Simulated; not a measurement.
Input file:

```yaml
crystal:
  periodic: [false, false, false]
  atoms:
    - {symbol: Na, position_ang: [0.000000, 0.000000, 0.000000]}
    - {symbol: H, position_ang: [0.000000, 0.000000, -2.627400]}
    - {symbol: H, position_ang: [0.000000, 0.000000, 2.627400]}
basis:
  gaussian: {orbitals: def2-SVP}
total_charge: 1
magnetization: {spin_polarized: false}
hamiltonian: {xc: hf}
output: {orbitals: {seedname: orbitals}}
```

```sh
$ dft run in.yaml --threads 1 --pin off --events-out ev --progress --plain --max-ram 2393MiB
```

The program prints:

```
237 factors; integrals over basis functions are off by at most 6.1e-4 eV
mean field evaluation 1: about -4418.8659 eV, gradient 1.9e0 eV
mean field evaluation 2: about -4418.8669 eV, gradient 2.0e0 eV
mean field evaluation 4: about -4418.9035 eV, gradient 5.6e-2 eV
mean field evaluation 8: about -4418.5143 eV, gradient 2.6e-1 eV
mean field -4418.90349692 eV, -162.3917082716 hartree, gradient 4.2e-5 eV, S^2 0.000000; 1 other end points of the search recorded, 0 dependent functions left out
reference -4418.90349692 eV, -162.3917082716 hartree; 6, 6 occupied and 19, 19 virtual orbitals, 237 factors
Total energy: -4418.90349692 eV, -162.3917082716 hartree
```

Ran on 1 thread of Intel Xeon, shared host: 0.09 s wall, 0.23 GiB peak host memory.
